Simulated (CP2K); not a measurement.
**C3H2N2 (malononitrile): a chain of runs**

We compute a geometry optimisation (GFN2-xTB), then the harmonic vibrations, then a transition-state search of C3H2N2 (malononitrile). 

The calculation is run with CP2K 2026.2.

## (1) The molecule

C3H2N2 has 7 atoms, charge 0, and is taken as a singlet. SMILES: `N#CCC#N`. The start is not the relaxed shape. The run starts from this shape.

Bond lengths: N1–C2 1.117 Å, C2–C3 1.486 Å, C3–C4 1.446 Å, C4–N5 1.175 Å, C3–H6 1.145 Å, C3–H7 1.045 Å. Angles: N1–C2–C3 179.6°, C2–C3–C4 109.7°, C3–C4–N5 175.8°, C2–C3–H6 108.1°, C2–C3–H7 108.7°, C4–C3–H6 106.4°, C4–C3–H7 110.2°, H6–C3–H7 113.8°.

## (2) A geometry optimisation at GFN2-xTB (run 1)

gas.inp

```
&GLOBAL
   PROJECT gas
   RUN_TYPE GEO_OPT
   PRINT_LEVEL LOW
&END GLOBAL
&FORCE_EVAL
   METHOD QUICKSTEP
   &DFT
      CHARGE 0
      MULTIPLICITY 1
      &QS
         METHOD XTB
         EPS_DEFAULT 1.0E-10
         &XTB
            GFN_TYPE TBLITE
            &TBLITE
               METHOD GFN2
            &END TBLITE
            CHECK_ATOMIC_CHARGES F
         &END XTB
      &END QS
      &POISSON
         PERIODIC NONE
         POISSON_SOLVER ANALYTIC
      &END POISSON
      &SCF
         SCF_GUESS ATOMIC
         EPS_SCF 1.0E-07
         MAX_SCF 150
         ADDED_MOS 8
         &DIAGONALIZATION
            ALGORITHM STANDARD
         &END DIAGONALIZATION
         &MIXING
            METHOD DIRECT_P_MIXING
            ALPHA 0.4
         &END MIXING
         &SMEAR ON
            METHOD FERMI_DIRAC
            ELECTRONIC_TEMPERATURE [K] 300
         &END SMEAR
      &END SCF
      &PRINT
         &MOMENTS
            PERIODIC F
            REFERENCE COM
            MAX_MOMENT 1
         &END MOMENTS
         &MULLIKEN OFF
         &END MULLIKEN
         &HIRSHFELD OFF
         &END HIRSHFELD
      &END PRINT
   &END DFT
   &SUBSYS
      &CELL
         ABC [angstrom] 12.5 13 13
         PERIODIC NONE
      &END CELL
      &COORD
         N     -0.540667    -2.175846     0.594842
         C     -0.399551    -1.077228     0.451279
         C     -0.221299     0.386490     0.263317
         C      0.615870     0.630439    -0.889839
         N      1.291537     0.744184    -1.844061
         H      0.349012     0.794213     1.168831
         H     -1.161070     0.823362     0.125454
      &END COORD
      &TOPOLOGY
         &CENTER_COORDINATES
         &END CENTER_COORDINATES
      &END TOPOLOGY
   &END SUBSYS
&END FORCE_EVAL
&MOTION
   &GEO_OPT
      OPTIMIZER BFGS
      MAX_ITER 100
      MAX_FORCE 1.0E-04
      RMS_FORCE 6.7E-05
   &END GEO_OPT
   &PRINT
      &TRAJECTORY
         &EACH
            GEO_OPT 1
         &END EACH
      &END TRAJECTORY
      &FORCES ON
         &EACH
            GEO_OPT 1
         &END EACH
      &END FORCES
      &RESTART OFF
      &END RESTART
      &RESTART_HISTORY OFF
      &END RESTART_HISTORY
   &END PRINT
&END MOTION
```

Command:

```bash
$ OMP_NUM_THREADS=1 cp2k.psmp gas.inp > gas.out
```

Log:

```text
CP2K| version string:                                       CP2K version 2026.2
 CP2K| Input file name                                                   gas.inp

[... 112 lines left out ...]
  Fermi energy:                                                -0.28781312248444
[... 136 lines left out ...]
  Electrostatic energy:                                         0.05246546860107
[... 110 lines left out ...]
 OPT| Convergence limit for maximum step size                       0.0030000000
[... 129 lines left out ...]
  Self-consistent dispersion energy:                           -0.00331677861294
[... 110 lines left out ...]
 OPT| Maximum step size is converged                                          NO
[... 128 lines left out ...]
  Non-self consistent dispersion energy:                        0.00000097857448
[... 111 lines left out ...]
 OPT| Convergence limit for RMS step size                           0.0015000000
[... 125 lines left out ...]
  Electronic entropic energy:                                  -0.00000000000000
[... 90 lines left out ...]
 TB_DIPOLE| Derivative [a.u.]       0.00000000       0.00000000       0.00000000
[... 29 lines left out ...]
 -------------------------------------------------------------------------------
```

Run time: 0.84 s. Hardware: 1 thread of Arm Neoverse N1, shared host; peak memory 0.14 GiB.

Step by step:

```tsv
step	energy from the first frame kept (eV)	largest force (eV/Å)
1	0.0000	1.0738
2	-0.0163	0.3180
3	-0.0179	0.1258
4	-0.0182	0.0271
5	-0.0182	0.0120
6	-0.0183	0.0223
7	-0.0183	0.0136
8	-0.0184	0.0055
9	-0.0184	0.0106
10	-0.0184	0.0084
11	-0.0184	0.0047
12	-0.0184	0.0047
```

After the run. Bond lengths: N1–C2 1.141 Å, C2–C3 1.447 Å, C3–C4 1.447 Å, C4–N5 1.141 Å, C3–H6 1.095 Å, C3–H7 1.096 Å. Angles: N1–C2–C3 179.9°, C2–C3–C4 110.0°, C3–C4–N5 179.9°, C2–C3–H6 109.3°, C2–C3–H7 109.3°, C4–C3–H6 109.4°, C4–C3–H7 109.3°, H6–C3–H7 109.4°.

## (3) Vibrational wavenumbers at GFN2-xTB (run 2)

gas.inp

```
&GLOBAL
  PROJECT_NAME gas
  RUN_TYPE VIBRATIONAL_ANALYSIS
  PRINT_LEVEL LOW
&END GLOBAL

&VIBRATIONAL_ANALYSIS
  DX 0.005
  INTENSITIES T
  NPROC_REP 1
  &PRINT
    &PROGRAM_RUN_INFO ON
    &END PROGRAM_RUN_INFO
  &END PRINT
&END VIBRATIONAL_ANALYSIS

&FORCE_EVAL
  METHOD Quickstep
  &DFT
    CHARGE 0
    MULTIPLICITY 1
    &QS
      METHOD XTB
      EPS_DEFAULT 1.0E-10
      &XTB
        GFN_TYPE TBLITE
        &TBLITE
          METHOD GFN2
        &END TBLITE
        CHECK_ATOMIC_CHARGES F
      &END XTB
    &END QS
    &POISSON
      PERIODIC NONE
      POISSON_SOLVER ANALYTIC
    &END POISSON
    &SCF
      SCF_GUESS ATOMIC
      EPS_SCF 1.0E-08
      MAX_SCF 150
      ADDED_MOS 8
      &DIAGONALIZATION
        ALGORITHM STANDARD
      &END DIAGONALIZATION
      &MIXING
        METHOD DIRECT_P_MIXING
        ALPHA 0.4
      &END MIXING
      &SMEAR ON
        METHOD FERMI_DIRAC
        ELECTRONIC_TEMPERATURE [K] 300
      &END SMEAR
    &END SCF
    &PRINT
      &MOMENTS
        PERIODIC F
        REFERENCE COM
        MAX_MOMENT 1
      &END MOMENTS
      &MULLIKEN OFF
      &END MULLIKEN
      &HIRSHFELD OFF
      &END HIRSHFELD
    &END PRINT
  &END DFT
  &SUBSYS
    &CELL
      ABC [angstrom] 12.4 13 13
      PERIODIC NONE
    &END CELL
    &COORD
      N      5.636999     4.997747     7.444645
      C      5.796488     6.117094     7.293175
      C      5.997208     7.537747     7.102726
      C      6.814397     7.770313     5.931086
      N      7.458286     7.955018     5.007676
      H      6.498060     7.954710     7.983297
      H      5.025774     8.026713     6.970506
    &END COORD
    &TOPOLOGY
      &CENTER_COORDINATES
      &END CENTER_COORDINATES
    &END TOPOLOGY
  &END SUBSYS
&END FORCE_EVAL
```

Command:

```bash
$ OMP_NUM_THREADS=1 cp2k.psmp gas.inp > gas.out
```

Log:

```text
CP2K| version string:                                       CP2K version 2026.2
 CP2K| Input file name                                                   gas.inp

[... 107 lines left out ...]
 VIB|                                     Total energy:         -13.194717528825
[... 56 lines left out ...]
  Dipole moment [Debye]
[... 50 lines left out ...]
 VIB|                                     Total energy:         -13.194703841625
[... 56 lines left out ...]
  Dipole moment [Debye]
[... 50 lines left out ...]
 VIB|                                     Total energy:         -13.194717433305
[... 56 lines left out ...]
  Dipole moment [Debye]
[... 50 lines left out ...]
 VIB|                                     Total energy:         -13.194712131504
[... 56 lines left out ...]
  Dipole moment [Debye]
[... 50 lines left out ...]
 VIB|                                     Total energy:         -13.194715143704
[... 111 lines left out ...]
 VIB| Hessian in cartesian coordinates (mass weighted)
[... 192 lines left out ...]
 MEMORY| Estimated peak process memory [MiB]                                 147

 -------------------------------------------------------------------------------
 -                                                                             -
 -                                T I M I N G                                  -
 -                                                                             -
 -------------------------------------------------------------------------------
 SUBROUTINE                       CALLS  ASD         SELF TIME        TOTAL TIME
                                MAXIMUM       AVERAGE  MAXIMUM  AVERAGE  MAXIMUM
 CP2K                                 1  1.0    0.003    0.003    1.544    1.544
 vb_anal                              1  2.0    1.515    1.515    1.535    1.535
 -------------------------------------------------------------------------------

 -------------------------------------------------------------------------------
```

Wall time 1.9 s (1 thread of Arm Neoverse N1, shared host); peak memory 0.14 GiB.

## (4) A saddle-point search at GFN2-xTB (run 3)

run.inp

```
&FORCE_EVAL
 METHOD QS
 &DFT
  # Quickstep
  &QS
   METHOD XTB
   EPS_DEFAULT 1.0E-10
   &XTB
    GFN_TYPE TBLITE
    &TBLITE
     METHOD GFN2
    &END TBLITE
    CHECK_ATOMIC_CHARGES F
   &END XTB
  &END QS
  &POISSON
   PERIODIC NONE
   POISSON_SOLVER ANALYTIC
  &END POISSON
  # self-consistent field
  &SCF
   SCF_GUESS ATOMIC
   EPS_SCF 1.0E-08
   MAX_SCF 150
   ADDED_MOS 8
   &DIAGONALIZATION
    ALGORITHM STANDARD
   &END DIAGONALIZATION
   &MIXING
    METHOD DIRECT_P_MIXING
    ALPHA 0.4
   &END MIXING
   &SMEAR ON
    METHOD FERMI_DIRAC
    ELECTRONIC_TEMPERATURE [K] 300
   &END SMEAR
  &END SCF
  # extra output
  &PRINT
   &MOMENTS
    PERIODIC F
    REFERENCE COM
    MAX_MOMENT 1
   &END MOMENTS
   &MULLIKEN OFF
   &END MULLIKEN
   &HIRSHFELD OFF
   &END HIRSHFELD
  &END PRINT
 &END DFT
 &SUBSYS
  &CELL
   ABC 12.5 13.1 13.1
   PERIODIC NONE
  &END CELL
  &COORD
   N      5.878764     5.080746     7.099011
   C      5.805250     6.278909     7.291950
   C      5.893446     7.737851     7.267980
   C      6.722594     7.768330     6.064443
   N      7.390820     7.536114     5.075800
   H      6.403715     8.143864     8.142157
   H      4.923954     8.216386     7.124356
  &END COORD
  &TOPOLOGY
   &CENTER_COORDINATES
   &END CENTER_COORDINATES
  &END TOPOLOGY
 &END SUBSYS
&END FORCE_EVAL

&MOTION
 &GEO_OPT
  TYPE TRANSITION_STATE
  OPTIMIZER CG
  MAX_ITER 80
  MAX_FORCE 6.0E-4
  RMS_FORCE 4.0E-4
  &CG
   &LINE_SEARCH
    TYPE 2PNT
    &2PNT
     MAX_ALLOWED_STEP 0.15
     LINMIN_GRAD_ONLY T
    &END 2PNT
   &END LINE_SEARCH
  &END CG
  &TRANSITION_STATE
   METHOD DIMER
   &DIMER
    DR [angstrom] 0.01
    INTERPOLATE_GRADIENT T
    ANGLE_TOLERANCE [deg] 5.0
    &ROT_OPT
     OPTIMIZER CG
     MAX_ITER 10
     &CG
      &LINE_SEARCH
       TYPE 2PNT
       &2PNT
        MAX_ALLOWED_STEP 0.15
       &END 2PNT
      &END LINE_SEARCH
     &END CG
    &END ROT_OPT
    &DIMER_VECTOR
       0.30221   0.10375  -0.43204
       0.01095   0.20227  -0.00153
      -0.12970   0.25013   0.20657
      -0.11475  -0.00248   0.16670
      -0.08433  -0.52363   0.08516
      -0.11793   0.23644   0.19858
      -0.12728   0.23709   0.19231
    &END DIMER_VECTOR
   &END DIMER
  &END TRANSITION_STATE
 &END GEO_OPT
 &PRINT
  &TRAJECTORY
   &EACH
    GEO_OPT 1
   &END EACH
  &END TRAJECTORY
  &FORCES ON
   &EACH
    GEO_OPT 1
   &END EACH
  &END FORCES
  &RESTART OFF
  &END RESTART
  &RESTART_HISTORY OFF
  &END RESTART_HISTORY
 &END PRINT
&END MOTION

&GLOBAL
 PROJECT run
 RUN_TYPE GEO_OPT
 PRINT_LEVEL LOW
&END GLOBAL
```

Command:

```bash
$ OMP_NUM_THREADS=1 cp2k.psmp -i run.inp -o run.out
```

Log:

```text
CP2K| version string:                                       CP2K version 2026.2
 CP2K| Input file name                                                   run.inp

[... 167 lines left out ...]
  *** SCF run converged in    12 steps ***
[... 343 lines left out ...]
  Electrostatic energy:                                         0.05435931033065
[... 331 lines left out ...]
  *** SCF run converged in    13 steps ***
[... 306 lines left out ...]
  Step     Update method      Time    Convergence         Total energy    Change
[... 287 lines left out ...]
  Fermi energy:                                                -0.31508753116732
[... 324 lines left out ...]
  Electronic entropic energy:                                  -0.00000000000000
[... 335 lines left out ...]
  Non-self consistent dispersion energy:                        0.00000089252724
[... 324 lines left out ...]
  Self-consistent dispersion energy:                           -0.00338971833499
[... 324 lines left out ...]
 write_final_structure: Done!
[... 1 line left out ...]
 MEMORY| Estimated peak process memory [MiB]                                 140

 -------------------------------------------------------------------------------
 -                                                                             -
 -                                T I M I N G                                  -
 -                                                                             -
 -------------------------------------------------------------------------------
 SUBROUTINE                       CALLS  ASD         SELF TIME        TOTAL TIME
                                MAXIMUM       AVERAGE  MAXIMUM  AVERAGE  MAXIMUM
 CP2K                                 1  1.0    0.003    0.003   12.993   12.993
 cp_geo_opt                           1  2.0    0.000    0.000   12.984   12.984
 geoopt_cg                           81  7.9    0.006    0.006   12.984   12.984
[... 7 lines of this table left out ...]
 scf_env_do_scf                     410 13.3    0.015    0.015    8.670    8.670
 scf_env_do_scf_inner_loop         3789 15.1    1.039    1.039    8.636    8.636
 cp_rot_opt                          80  7.0    0.001    0.001    6.321    6.321
 qs_scf_new_mos                    3789 16.1    0.055    0.055    5.695    5.695
 tslmin_2pnt                         80  6.0    0.002    0.002    5.363    5.363
 -------------------------------------------------------------------------------

 -------------------------------------------------------------------------------
```

It took 14 s on 1 thread of Arm Neoverse N1, shared host; peak memory 0.14 GiB.

The iterations ended before the threshold was met.

## (5) What came out

| quantity | value |
| --- | --- |
| run 1, GFN2-xTB: total energy at the end | -13.19472 Eh |
| run 1, GFN2-xTB: dipole moment (from atomic charges alone) | 2.57 D |
| run 2, GFN2-xTB: lowest harmonic wavenumber | 135 cm⁻¹ |
| run 2, GFN2-xTB: highest harmonic wavenumber | 2952 cm⁻¹ |
| run 2, GFN2-xTB: zero-point energy | 114.0 kJ/mol |
| run 3, GFN2-xTB | no result (not converged) |

What this shows: The optimisation (run 1, GFN2-xTB) took 11 steps and changed the energy by -0.218 eV. All 15 modes are real, so the shape is a minimum at this level. 1 of the 3 runs gave no usable result.
